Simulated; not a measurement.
Ideal-gas functions of C$_{2}$H$_{2}$Cl$_{4}$, SMILES `ClCC(Cl)(Cl)Cl` at 500 K and 1 bar, from a frequency run at PBE0-D4/def2-TZVP.

Molar mass 167.85 g/mol, point group Cs (symmetry number 1), electronic degeneracy 1, moments of inertia 272.908, 463.036, 488.998 u Å². Harmonic wavenumbers (cm⁻¹, unscaled): 109, 152, 240, 243, 309, 335, 386, 563, 731, 772, 831, 970, 1084, 1225, 1305, 1452, 3111, 3180.

Use S(trans) = R[1.5 ln M + 2.5 ln T − 1.1517]; rotational temperatures θ = 24.2544 K / I; S(rot) = R[ln(√π/σ · √(T³/θAθBθC)) + 1.5]; for each mode x = 1.438777 ν̃/T, S = R[x/(eˣ − 1) − ln(1 − e⁻ˣ)] and H = RT x/(eˣ − 1); 1 cm⁻¹ = 0.0119627 kJ/mol; R = 8.31446 J/(mol·K).

**Question.** By hand: the entropy, in J/(mol·K).

**Answer.** Translation 183.5. Rotation: θ = 0.0889, 0.0524, 0.0496 K, giving 129.5. Vibration, mode by mode: 17.99, 15.26, 11.56, 11.46, 9.56, 8.93, 7.86, 5.16, 3.51, 3.20, 2.80, 2.04, 1.57, 1.14, 0.94, 0.67, 0.01, 0.01, in all 103.7. Electronic 0.0. Sum 416.7 J/(mol·K).

**Question.** By hand: H − E and G − E in kJ/mol, counted from the electronic energy.

**Answer.** Zero-point energy ½ × 16998 × 0.0119627 = 101.7; thermal vibration 27.4; translation, rotation and pV give 4 RT = 16.6. H − E = 145.7 kJ/mol, and G − E = 145.7 − 500 × 416.7/1000 = -62.7 kJ/mol.

Vibration gives 25 % of the entropy, 18.0 J/(mol·K) of it from the mode under 150 cm⁻¹: soft modes count most, and the harmonic formula is weakest for them.

Wall times of runs on this molecule (8 atoms): PBE0-D4/def2-TZVP relaxation, 43 s; PBE0-D4/def2-TZVP vibrational analysis, 3.3 min. They ran on 4 threads of Arm Neoverse V1. The hosts were shared, so the times are rough. The program was a development build.
